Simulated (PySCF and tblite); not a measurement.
The numbers below are computed, except where a source is named.
1,3-Pentadiene, (Z)-, C5H8, numbered as in [CH2:1]=[CH:2]/[CH:3]=[CH:4]\[CH3:5].

Conformers came from 90 starts (ETKDG and KDG, MMFF94s, GFN2-xTB); geometries are PBE0-D3(BJ)/def2-SVP. Free energies are PBE0-D3(BJ)/def2-TZVP single points with GFN2-xTB rigid-rotor and vibrational terms (modes under about 100 cm⁻¹ blended into free rotors). Symmetry numbers and mirror images are counted. Conformers within 3 kcal/mol (GFN2-xTB free energy) were kept, 8 at most. Couplings: B3LYP/pcJ-1 (gas phase; spin-dipole term only for pairs with B, N, F, Si or P). Couplings are for ¹³C, ¹H. Of two unlike H on one atom, a is the less shielded (WP04/pcSseg-2). Programs: PySCF with density fitting and tblite.

Torsions listed: C1–C2–C3–C4. Of a mirror pair one member is shown.

```json
{"conformer": "1", "shape": "180°", "weight %": "99.6"}
{"conformer": "2", "shape": "36°", "weight %": "0.4"}
```

Dihedral angles along the coupling paths:

```json
{"coupling": "³J(H1a,H2)", "conformer": "1", "dihedral (°)": "-180"}
{"coupling": "³J(H1a,H2)", "conformer": "2", "dihedral (°)": "-176"}
{"coupling": "³J(H1b,H2)", "conformer": "1", "dihedral (°)": "0"}
{"coupling": "³J(H1b,H2)", "conformer": "2", "dihedral (°)": "2"}
{"coupling": "³J(H2,H3)", "conformer": "1", "dihedral (°)": "-180"}
{"coupling": "³J(H2,H3)", "conformer": "2", "dihedral (°)": "32"}
{"coupling": "³J(H3,H4)", "conformer": "1", "dihedral (°)": "0"}
{"coupling": "³J(H3,H4)", "conformer": "2", "dihedral (°)": "3"}
```

(1) What are these vicinal couplings in each conformer, and averaged?

## Answers

(1) 
```
  coupling  conformer  dihedral (°)  J (Hz)  average (Hz)
³J(H1a,H2)          1          -180    18.0          18.0
³J(H1a,H2)          2          -176    19.1          18.0
³J(H1b,H2)          1             0    11.5          11.5
³J(H1b,H2)          2             2    12.8          11.5
 ³J(H2,H3)          1          -180    12.4          12.4
 ³J(H2,H3)          2            32     6.4          12.4
 ³J(H3,H4)          1             0    12.5          12.6
 ³J(H3,H4)          2             3    13.2          12.6
```

The calculation behind this (13 atoms in its input) needed 2.2 min of wall time on one thread of Arm Neoverse V2. The host was shared with other jobs.
